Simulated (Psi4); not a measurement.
# NSF3 (thiazyl trifluoride): r2SCAN/def2-SVP (sweep point 2)

Aim: the vertical electron affinity of NSF3 (thiazyl trifluoride) at r2SCAN/def2-SVP (sweep point 2), from 2 runs. 

The calculation is run with Psi4 1.11.

## (1) Starting point

NSF3 has 5 atoms, charge 0, and is taken as a singlet. As SMILES, `N#S(F)(F)F`. The coordinates come from a PBE0-D4/def2-TZVP relaxation.

Bond lengths: N1–S2 1.409 Å, S2–F3 1.555 Å, S2–F4 1.555 Å, S2–F5 1.555 Å. Angles: N1–S2–F3 122.6°, N1–S2–F4 122.6°, N1–S2–F5 122.6°, F3–S2–F4 93.7°, F3–S2–F5 93.7°, F4–S2–F5 93.7°.

## (2) The energy at r2SCAN/def2-SVP (sweep point 2)

calc.inp reads:

```
memory 1600 mb

molecule {
  0 1
  N     -0.349630    -0.004150     1.591380
  S     -0.047340    -0.000560     0.215490
  F      1.023370    -0.939300    -0.408980
  F     -1.108620    -0.317610    -0.875740
  F      0.482210     1.261610    -0.522150
  symmetry c1
}

set {
  basis def2-SVP
  reference rks
  puream true
  scf_type pk
  dft_radial_points 99
  dft_spherical_points 590
}

e_tot, wfn = energy('r2scan', return_wfn=True)
print_variables()
```

Started as:

```bash
$ psi4 -n 1 calc.inp calc.out
```

calc.out:

```text
[...]
  Running in c1 symmetry.
[...]
  Nuclear repulsion =  284.226728899419811
[...]
  Multiplicity = 1
[...]
  Nalpha       = 25
  Nbeta        = 25
[...]
    Number of basis functions: 74
[...]
   @RKS iter   1:  -751.33419114845674    8.05066e-01   1.29097e-02 DIIS/ADIIS
[...]
   @RKS iter   9:  -751.73471964714690   -6.53046e-08   3.32388e-07 DIIS
[...]
    Orbital Energies [Eh]
    ---------------------
    Doubly Occupied:
       1A    -88.823290     2A    -24.581925     3A    -24.581678
       4A    -24.581673     5A    -14.196486     6A     -8.129876
       7A     -6.078466     8A     -6.078466     9A     -6.076967
      10A     -1.316994    11A     -1.224900    12A     -1.224897
      13A     -0.936784    14A     -0.700796    15A     -0.603993
      16A     -0.603991    17A     -0.515229    18A     -0.493757
      19A     -0.493756    20A     -0.448720    21A     -0.448718
      22A     -0.431998    23A     -0.365603    24A     -0.311228
      25A     -0.311226
[...]
  @RKS Final Energy:  -751.73471964714690
   => Energetics <=
    Nuclear Repulsion Energy =            284.2267288994198111
    One-Electron Energy =               -1603.8778924060286499
    Two-Electron Energy =                 631.8124368366808312
    DFT Exchange-Correlation Energy =     -63.8959929772189597
    Empirical Dispersion Energy =           0.0000000000000000
    VV10 Nonlocal Energy =                  0.0000000000000000
    Total Energy =                       -751.7347196471469033
[...]
 Multipole Moments:
 ------------------------------------------------------------------------------------
     Multipole            Electronic (a.u.)      Nuclear  (a.u.)        Total (a.u.)
 ------------------------------------------------------------------------------------
 L = 1.  Multiply by 2.5417464519 to convert [e a0] to [Debye]
 Dipole X            :          0.5023409           -0.3438495            0.1584915
 Dipole Y            :          0.0059694           -0.0040747            0.0018947
 Dipole Z            :         -2.2865018            1.5651108           -0.7213910
 Magnitude           :                                                    0.7385987
[...]
```

Wall time 20 s (1 thread of Intel Xeon at 2.70GHz, shared host); peak memory 0.89 GiB.

## (3) The doublet anion at the same level

input.inp reads:

```
memory 1600 MB

molecule system {
  -1 2
  N     -0.349630    -0.004150     1.591380
  S     -0.047340    -0.000560     0.215490
  F      1.023370    -0.939300    -0.408980
  F     -1.108620    -0.317610    -0.875740
  F      0.482210     1.261610    -0.522150
  symmetry c1
}

set basis def2-SVP
set reference uks
set puream true
set scf_type pk
set dft_radial_points 99
set dft_spherical_points 590
set maxiter 100

energy('r2scan')
print_variables()
```

Started as:

```bash
$ psi4 -n 1 input.inp input.out
```

input.out:

```text
[...]
  Running in c1 symmetry.
[...]
  Nuclear repulsion =  284.226728899419811
[...]
  Multiplicity = 2
[...]
  Nalpha       = 26
  Nbeta        = 25
[...]
    Number of basis functions: 74
[...]
   @UKS iter   1:  -751.22691486374947    9.12343e-01   1.36760e-02 ADIIS/DIIS
[...]
   @UKS iter  11:  -751.65924521533975   -6.65409e-09   5.72884e-07 DIIS
[...]
   @S^2 Observed:                7.570384483E-01
[...]
    Orbital Energies [Eh]
    ---------------------
    Alpha Occupied:
       1A    -88.447668     2A    -24.263029     3A    -24.262779
       4A    -24.262774     5A    -13.869857     6A     -7.765078
       7A     -5.713718     8A     -5.713718     9A     -5.712951
      10A     -1.009268    11A     -0.923117    12A     -0.923113
      13A     -0.629707    14A     -0.408630    15A     -0.313264
      16A     -0.313263    17A     -0.223206    18A     -0.201892
      19A     -0.201889    20A     -0.157474    21A     -0.157472
      22A     -0.139798    23A     -0.084429    24A     -0.018358
      25A     -0.018356    26A      0.216359
    Alpha Virtual:
[...]
  @UKS Final Energy:  -751.65924521533975
   => Energetics <=
    Nuclear Repulsion Energy =            284.2267288994198111
    One-Electron Energy =               -1619.5321914725100214
    Two-Electron Energy =                 648.0551181276570105
    DFT Exchange-Correlation Energy =     -64.4089007699065945
    Empirical Dispersion Energy =           0.0000000000000000
    VV10 Nonlocal Energy =                  0.0000000000000000
    Total Energy =                       -751.6592452153397517
[...]
 Multipole Moments:
 ------------------------------------------------------------------------------------
     Multipole            Electronic (a.u.)      Nuclear  (a.u.)        Total (a.u.)
 ------------------------------------------------------------------------------------
 L = 1.  Multiply by 2.5417464519 to convert [e a0] to [Debye]
 Dipole X            :          0.6122921           -0.3438495            0.2684426
 Dipole Y            :          0.0072568           -0.0040747            0.0031822
 Dipole Z            :         -2.7868784            1.5651108           -1.2217677
 Magnitude           :                                                    1.2509148
[...]
```

Wall time 32 s (1 thread of Intel Xeon at 2.70GHz, shared host); peak memory 0.89 GiB.

## (4) Results

At r2SCAN/def2-SVP (sweep point 2):

```
                                         quantity          value
                       singlet NSF3: total energy  -751.73472 Eh
                      singlet NSF3: dipole moment         1.88 D
                        singlet NSF3: HOMO energy       -8.47 eV
                        singlet NSF3: LUMO energy       -1.77 eV
                      singlet NSF3: HOMO–LUMO gap        6.70 eV
                      doublet anion: total energy  -751.65925 Eh
doublet anion: HOMO energy (highest over α and β)        5.89 eV
 doublet anion: LUMO energy (lowest over α and β)        7.46 eV
                              doublet anion: ⟨S²⟩          0.757
vertical electron affinity (to the doublet anion)      -2.054 eV
```

What this shows: The anion lies 2.05 eV (198 kJ/mol) above the neutral: the electron isn't bound at this level, and such a value depends on the basis. Without diffuse functions anions come out too high. The HOMO (doublet anion) lies at positive energy, 5.89 eV, as semi-local functionals often give for anions; only total energies tell whether the electron is bound.
